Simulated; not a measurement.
Reactions of C₃H₅NO, SMILES `C1=NCCO1`.

Program: an electronic-structure code. Geometries: PBE0-D4/def2-TZVP. ΔE: electronic, gas phase. CBS: MP2 limit from def2 TZ/QZ plus the TZ coupled-cluster correction, frozen cores. This one scheme is used for every species, atoms too. DFT in def2-TZVPP. Open shells (•) are unrestricted, without spin–orbit coupling. Spin–orbit coupling would lower the free atoms: a little for C, O. Each species was taken in one conformer, which may not be the lowest.

| reaction | LDA (SPW92) (kcal/mol) |
| --- | --- |
| `C1=NCCO1` → `N/C=C/C=O` | -1.5 |
| `C1=NCCO1` → `C=C(O)C=N` | 5.7 |
| `C1=NCCO1` → 3 C• + 5 H• + N• + O• | 1177.8 |
| `C1=NCCO1` → `CC(O)C#N` | 10.5 |
| `C1=NCCO1` → `OC1=NCC1` | 9.7 |
| `C1=NCCO1` → `CC(=N)C=O` | 11.4 |
| `C1=NCCO1` → `C=CC(N)=O` | -9.5 |
| `C1=NCCO1` → `N=CC1CO1` | 31.4 |
| `C1=NCCO1` → `COC=C=N` | 41.9 |

(1) Give the CCSD(T)/CBS values in the same order. (Best estimate.)

Largest T1 diagnostic: 0.016, for `N/C=C/C=O`.

Results:

(1) Computed: -0.4, 4.2, 1001.9, -3.2, 10.5, 3.7, -12.1, 27.9, 40.3 kcal/mol.

Wall times of runs on species here (10 atoms): PBE0-D4/def2-TZVPP single point (9 runs), 1.2 to 3.4 s each; CCSD(T)/def2-TZVPP single point (9 runs), 43 s to 2.8 min each. They ran on 2 to 4 threads of various AMD EPYC, Arm Neoverse and Intel Xeon processors. The hosts were shared with other jobs. The program was a development build.
